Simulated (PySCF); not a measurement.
EPR parameters of [C4H6O]+

C4H6O (charge +1 and doublet state).
Cartesian coordinates in Å at the PBE0-D3(BJ)/def2-SVP level; atoms count from 1:
```xyz
11
C4H6O angstrom
C      2.530    0.221    0.475
C      1.398   -0.245    0.328
C      0.096   -0.735    0.153
C     -0.991    0.569   -0.058
O     -2.226    0.064   -0.129
H      3.532    0.606    0.609
H     -0.306   -1.248    1.039
H     -0.017   -1.326   -0.770
H     -0.635    1.092   -0.959
H     -0.871    1.145    0.869
H     -2.500   -0.138   -1.039
```

The hyperfine couplings belong to this conformer and change with its torsions.

Identity: `OCC[C]=[CH+]` [radical] (charge +1).

Computed with UKS B3LYP, IGLO-III on C O, pcH-1 on H, non-relativistic, mean-field spin-orbit, GIAO (PySCF 2.14.0). One conformer (not necessarily the lowest) at the PBE0-D3(BJ)/def2-SVP geometry, without solvent, vibrations or thermal averaging. No stability test was run, so a lower SCF solution isn't excluded.

* g1, g2, g3: 2.00213, 2.00447, 2.01042
* g_iso: 2.00567
* Form of g: rhombic: the two nearest values differ by 28 % of g3 − g1
* ⟨S²⟩: 0.7589 (exact 0.7500)
* α and β electrons: 19, 18
* HOMO–LUMO gap, α and β orbitals: 7.83, 2.38 eV
* Total energy: -230.93285 Eh

Isotropic coupling and dipolar principal values T1 to T3, in MHz; ρ(0) is the spin density at the nucleus:

| atom | isotope | a_iso | T1 | T2 | T3 | Mulliken spin population | ρ(0) (bohr⁻³) |
| --- | --- | --- | --- | --- | --- | --- | --- |
| C1 | 13C | 25.7 | -36.4 | -33.3 | 69.7 | 0.41 | 0.0229 |
| C2 | 13C | -21.7 | -17.3 | -5.0 | 22.3 | 0.08 | -0.0193 |
| C3 | 13C | 13.4 | -18.3 | -17.1 | 35.3 | 0.14 | 0.0119 |
| C4 | 13C | -8.4 | -16.4 | -13.4 | 29.8 | 0.11 | -0.0074 |
| O5 | 17O | -19.0 | -76.9 | 37.9 | 39.0 | 0.24 | 0.0314 |
| H6 | 1H | -36.8 | -16.4 | -3.9 | 20.3 | -0.02 | -0.0082 |
| H7 | 1H | 15.2 | -7.0 | -1.6 | 8.6 | 0.01 | 0.0034 |
| H8 | 1H | 19.6 | -6.9 | -1.9 | 8.8 | 0.01 | 0.0044 |
| H9 | 1H | 29.0 | -5.9 | -2.1 | 8.0 | 0.01 | 0.0065 |
| H10 | 1H | 38.0 | -5.7 | -2.4 | 8.1 | 0.02 | 0.0085 |
| H11 | 1H | -17.9 | -17.3 | -6.2 | 23.5 | -0.01 | -0.0040 |

The Mulliken spin populations are largest on C1 (+0.41), O5 (+0.24), C3 (+0.14) and C4 (+0.11).

The SMILES `[CH+]=[C]CCO` draws the unpaired electron on C2, whose computed spin population is only +0.08.

Axes: g3 points within 8° of the C1–C2 bond.

Under fast tumbling the dipolar parts average out, and these isotropic splittings remain: 1 × 1H (H6, I = 1/2, 2 lines) with 1.31 mT, 2 × 1H (H9/H10, I = 1/2, 3 lines) with 1.19 mT, 1 × 1H (H11, I = 1/2, 2 lines) with 0.64 mT and 2 × 1H (H7/H8, I = 1/2, 3 lines) with 0.62 mT.

Nuclei that the bonding pattern makes equivalent are averaged, as if the motion that swaps them (rotation, inversion, ring flip) were fast. The 1H value of +33.5 MHz is a mean of couplings from 29.0 to 38.0 MHz in this one geometry, not an average over conformers.

The 13C coupling of C1 (25.7 MHz) shows only in satellite lines or after enrichment, since that isotope makes up about 1.07 % of natural carbon.

The 17O coupling of O5 (-19.0 MHz) shows only in satellite lines or after enrichment, since that isotope makes up about 0.038 % of natural oxygen.

On x86-64 server, one thread, on a shared host, this took 27 s wall.
